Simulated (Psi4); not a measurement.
# SCAN/aug-cc-pVDZ (density fitting with cc-pvdz-jkfit, sweep point 2) run of NH3 (SMILES N)

Aim: the vertical ionisation energy of NH3 at SCAN/aug-cc-pVDZ (density fitting with cc-pvdz-jkfit, sweep point 2), from 2 runs. 

The calculation is run with Psi4 1.11.

### Step 1. Starting point

NH3 has 4 atoms, charge 0, and is taken as a singlet. As SMILES, `N`. The coordinates come from a GFN2-xTB relaxation.

Bond lengths: N1–H2 1.013 Å, N1–H3 1.013 Å, N1–H4 1.013 Å. Angles: H2–N1–H3 107.7°, H2–N1–H4 107.7°, H3–N1–H4 107.7°.

### Step 2. A single-point energy at SCAN/aug-cc-pVDZ (density fitting with cc-pvdz-jkfit, sweep point 2)

File calc.dat:

```
memory 1600 MB

molecule mol {
  0 1
  N     -0.068160     0.242830     0.108060
  H      0.491930    -0.300470     0.753380
  H     -0.891960    -0.300620    -0.118350
  H      0.468190     0.358250    -0.743090
  symmetry c1
}

set globals {
  basis                aug-cc-pVDZ
  puream               true
  scf_type             df
  dft_radial_points    99
  dft_spherical_points 590
  df_basis_scf         cc-pvdz-jkfit
}

e, wfn = energy('scan', return_wfn=True)
```

On the command line:

```bash
psi4 -i calc.dat -o calc.out -n 1
```

calc.out:

```text
[...]
  Running in c1 symmetry.
[...]
  Nuclear repulsion =   11.945306870429269
[...]
  Multiplicity = 1
[...]
  Nalpha       = 5
  Nbeta        = 5
[...]
    Number of basis functions: 50
[...]
   @DF-RKS iter   1:   -56.24413766252429   -1.38389e-01   1.64973e-02 ADIIS/DIIS
[...]
   @DF-RKS iter   7:   -56.53845339034552   -6.90525e-08   4.40961e-07 DIIS
[...]
    Orbital Energies [Eh]
    ---------------------
    Doubly Occupied:
       1A    -14.152072     2A     -0.820983     3A     -0.430843
       4A     -0.430737     5A     -0.235846
[...]
  @DF-RKS Final Energy:   -56.53845339034552
   => Energetics <=
    Nuclear Repulsion Energy =             11.9453068704292686
    One-Electron Energy =                 -99.6164714530968496
    Two-Electron Energy =                  39.1248884422662755
    DFT Exchange-Correlation Energy =      -7.9921772499442092
    Empirical Dispersion Energy =           0.0000000000000000
    VV10 Nonlocal Energy =                  0.0000000000000000
    Total Energy =                        -56.5384533903455235
[...]
 Multipole Moments:
 ------------------------------------------------------------------------------------
     Multipole            Electronic (a.u.)      Nuclear  (a.u.)        Total (a.u.)
 ------------------------------------------------------------------------------------
 L = 1.  Multiply by 2.5417464519 to convert [e a0] to [Debye]
 Dipole X            :         -0.0669268            0.2102521            0.1433253
 Dipole Y            :          0.2379203           -0.7490616           -0.5111412
 Dipole Z            :          0.1059817           -0.3333310           -0.2273493
 Magnitude           :                                                    0.5774904
[...]
```

Wall time 9.3 s (1 thread of AMD EPYC 7B13 (Zen 3), shared host); peak memory 1.1 GiB.

### Step 3. The doublet cation, same level

File job.dat:

```
memory 1.6 GB

molecule m {
  1 2
  N     -0.068160     0.242830     0.108060
  H      0.491930    -0.300470     0.753380
  H     -0.891960    -0.300620    -0.118350
  H      0.468190     0.358250    -0.743090
  symmetry c1
}

set reference uks
set puream true
set scf_type df
set dft_radial_points 99
set dft_spherical_points 590
set df_basis_scf cc-pvdz-jkfit
set maxiter 150

e_tot, wfn = energy('scan/aug-cc-pVDZ', return_wfn=True)
```

On the command line:

```bash
psi4 -n 1 job.dat job.out
```

job.out:

```text
[...]
  Running in c1 symmetry.
[...]
  Nuclear repulsion =   11.945306870429269
[...]
  Multiplicity = 2
[...]
  Nalpha       = 5
  Nbeta        = 4
[...]
    Number of basis functions: 50
[...]
   @DF-UKS iter   1:   -56.09057816078307    1.51704e-02   7.35007e-03 DIIS/ADIIS
[...]
   @DF-UKS iter   7:   -56.14663733105947   -7.98703e-08   2.87250e-07 DIIS
[...]
   @S^2 Observed:                7.541497857E-01
[...]
    Orbital Energies [Eh]
    ---------------------
    Alpha Occupied:
       1A    -14.628024     2A     -1.253688     3A     -0.830387
       4A     -0.830273     5A     -0.729001
    Alpha Virtual:
       6A     -0.222403     7A     -0.150582     8A     -0.150531
       9A     -0.090632    10A     -0.084423    11A     -0.084383
      12A     -0.059669    13A     -0.013274    14A     -0.013267
      15A      0.013269    16A      0.028954    17A      0.028971
      18A      0.135254    19A      0.234960    20A      0.234974
      21A      0.265354    22A      0.319760    23A      0.323650
      24A      0.323740    25A      0.382129    26A      0.382259
[...]
  @DF-UKS Final Energy:   -56.14663733105947
   => Energetics <=
    Nuclear Repulsion Energy =             11.9453068704292686
    One-Electron Energy =                 -95.4725432287784201
    Two-Electron Energy =                  35.0785818926306092
    DFT Exchange-Correlation Energy =      -7.6979828653409283
    Empirical Dispersion Energy =           0.0000000000000000
    VV10 Nonlocal Energy =                  0.0000000000000000
    Total Energy =                        -56.1466373310594733
[...]
 Multipole Moments:
 ------------------------------------------------------------------------------------
     Multipole            Electronic (a.u.)      Nuclear  (a.u.)        Total (a.u.)
 ------------------------------------------------------------------------------------
 L = 1.  Multiply by 2.5417464519 to convert [e a0] to [Debye]
 Dipole X            :         -0.0871744            0.2102521            0.1230776
 Dipole Y            :          0.3107339           -0.7490616           -0.4383276
 Dipole Z            :          0.1383050           -0.3333310           -0.1950260
 Magnitude           :                                                    0.4952922
[...]
```

It took 14 s on 1 thread of AMD EPYC 7B13 (Zen 3), shared host; peak memory 1.1 GiB.

### Step 4. Summary of results

Level: SCAN/aug-cc-pVDZ (density fitting with cc-pvdz-jkfit, sweep point 2).

```
                                          quantity         value
                         singlet NH3: total energy  -56.53845 Eh
                        singlet NH3: dipole moment        1.47 D
                          singlet NH3: HOMO energy      -6.42 eV
                          singlet NH3: LUMO energy      -0.02 eV
                        singlet NH3: HOMO–LUMO gap       6.39 eV
                      doublet cation: total energy  -56.14664 Eh
doublet cation: HOMO energy (highest over α and β)     -19.84 eV
 doublet cation: LUMO energy (lowest over α and β)     -14.66 eV
                              doublet cation: ⟨S²⟩         0.754
vertical ionisation energy (to the doublet cation)     10.662 eV
```

Removing an electron at fixed nuclei costs 10.66 eV (246 kcal/mol). −ε(HOMO) before ionisation, 6.42 eV, is 4.24 eV below this ionisation energy.
